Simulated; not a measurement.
The same path of C2H4OS + FH (10 atoms, charge 0, multiplicity 1) was run twice with different band settings. Lost on the way: H1–C2, H6–F7. Made: H1–F7, O5–H6.

Computed with an electronic-structure code, RKS BHLYP-D4/cc-pVDZ.

Relaxed end points:

```xyz
10
Properties=species:S:1:pos:R:3
H 0.956 0.331 1.144
C 0.744 -0.564 0.559
C -0.340 -0.253 -0.430
S -0.867 -1.644 -1.409
O -0.829 0.837 -0.580
H -0.222 2.026 0.466
F 0.256 2.475 1.131
H 0.431 -1.386 1.209
H 1.641 -0.886 0.021
H -1.770 -0.936 -2.112
```

```xyz
10
Properties=species:S:1:pos:R:3
H 0.194 0.923 1.585
C 0.815 -0.741 0.358
C -0.114 -0.371 -0.534
S -1.218 -1.551 -1.250
O -0.301 0.866 -1.007
H 0.072 1.498 -0.380
F 0.233 1.844 1.478
H 0.856 -1.761 0.713
H 1.612 -0.061 0.636
H -2.150 -0.646 -1.598
```

Common settings: movable images 5; spring 5.0 eV/Å²; start path through a guess of the saddle point; force threshold 0.05 eV/Å; iteration limit 60; end points relaxed.

| run | climbing image | optimiser |
| --- | --- | --- |
| 1 | yes | quadratic models (default) |
| 2 | from the first iteration | lbfgs |

(1) What does each run give, and how far can it be trusted?

Results:

(1) Run 1: converged after 13 iterations, highest image 1.806 eV above the first end. Neighbouring images differ by up to 1.5 eV, so the band resolves the path poorly. A vibrational analysis at the climbing image gives one clearly imaginary mode, 1659i cm⁻¹: a first-order saddle point.
Run 2: converged after 46 iterations, highest image 1.808 eV above the first end. Neighbouring images differ by up to 1.6 eV, so the band resolves the path poorly. Another band between the same ends (5 images) ends at a top of the same energy, where a vibrational analysis finds 1 clearly imaginary mode.
The orbitals stay closed-shell, which can raise the energy where a bond breaks towards radicals; this wasn't checked here.

Wall time of the runs: BHLYP-D4/cc-pVDZ relaxation (2 runs, 10 atoms), 12 to 31 s each; BHLYP-D4/cc-pVDZ vibrational analysis, 62 s; BHLYP-D4/cc-pVDZ path search (2 runs, 10 atoms), 1.7 to 5.8 min each. They ran on 2 threads of Intel Xeon 6975P-C (Granite Rapids). Launch command: `dft run input.yaml --threads 2 --pin off --max-ram 3072MiB --backend cpu --events-out ev --progress --plain --runs-dir out`. The times give a sense of scale, and aren't a controlled comparison. The hosts were shared, and the program was a development build.
